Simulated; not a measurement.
The input, for the program:

```yaml
crystal:
  periodic: [false, false, false]
  atoms:
    - {symbol: P, position_ang: [0.000000, -0.058155, -0.003097]}
    - {symbol: H, position_ang: [0.000000, 0.844308, -0.931851]}
    - {symbol: H, position_ang: [0.000000, 0.942790, 1.027009]}
basis:
  gaussian: {orbitals: aug-cc-pVTZ}
total_charge: -1
magnetization: {spin_polarized: false}
correlation: {method: ccsdt_q, electrons: outside_noble_gas}
```

```sh
$ dft run in.yaml --threads 2 --pin off --events-out ev --progress --plain --max-ram 16896MiB --backend cuda --devices 0, --max-vram 18GiB
```

Question: Roughly how long does this take on 2 threads of AMD EPYC 7R13 with a shared H100 80 GB, shared host, and how much host memory?

Answer: 7 s wall and 0.83 GiB.

```
1088 factors; integrals over basis functions are off by at most 1.5e-7 eV
mean field evaluation 1: about -9302.4118 eV, gradient 1.1e1 eV
mean field evaluation 2: about -9302.4131 eV, gradient 1.1e1 eV
mean field evaluation 4: about -9303.0533 eV, gradient 1.4e0 eV
mean field evaluation 8: about -9303.0693 eV, gradient 1.4e-3 eV
mean field evaluation 16: about -9303.0692 eV, gradient 8.5e-2 eV
mean field -9303.06928352 eV, -341.8814903224 hartree, gradient 6.1e-6 eV, S^2 0.000000; 0 other end points of the search recorded, 0 dependent functions left out
5 core orbitals not correlated: weight in the atoms' cores, before any rotation towards them, 1.000 or more for the frozen orbitals, at most 0.000 for the correlated occupied ones
reference -9303.06928352 eV, -341.8814903224 hartree; 4, 4 occupied and 87, 87 virtual orbitals, 1088 factors
second order -4.94462742 eV of doubles, -0.00000000 eV of singles
cycle   1  -5.37569184 eV  change   -4.3e-1 eV  update   7.4e-2
cycle   2  -5.72677418 eV  change   -3.5e-1 eV  update   3.2e-2
cycle   3  -5.84160062 eV  change   -1.1e-1 eV  update   1.4e-2
cycle   4  -5.82956696 eV  change    1.2e-2 eV  update   4.1e-3
cycle   5  -5.82462524 eV  change    4.9e-3 eV  update   2.3e-3
cycle   6  -5.82548087 eV  change   -8.6e-4 eV  update   6.3e-4
cycle   7  -5.82575353 eV  change   -2.7e-4 eV  update   2.9e-4
cycle   8  -5.82548075 eV  change    2.7e-4 eV  update   1.0e-4
cycle   9  -5.82553404 eV  change   -5.3e-5 eV  update   4.3e-5
cycle  10  -5.82561448 eV  change   -8.0e-5 eV  update   1.9e-5
cycle  11  -5.82557825 eV  change    3.6e-5 eV  update   7.6e-6
cycle  12  -5.82557917 eV  change   -9.2e-7 eV  update   3.2e-6
cycle  13  -5.82557757 eV  change    1.6e-6 eV  update   1.3e-6
cycle  14  -5.82557816 eV  change   -6.0e-7 eV  update   5.1e-7
cycle  15  -5.82557875 eV  change   -5.9e-7 eV  update   2.2e-7
perturbative correction -0.01339670 eV, -0.0004923196 hartree
Total energy: -9308.90825897 eV, -342.0960687124 hartree
```
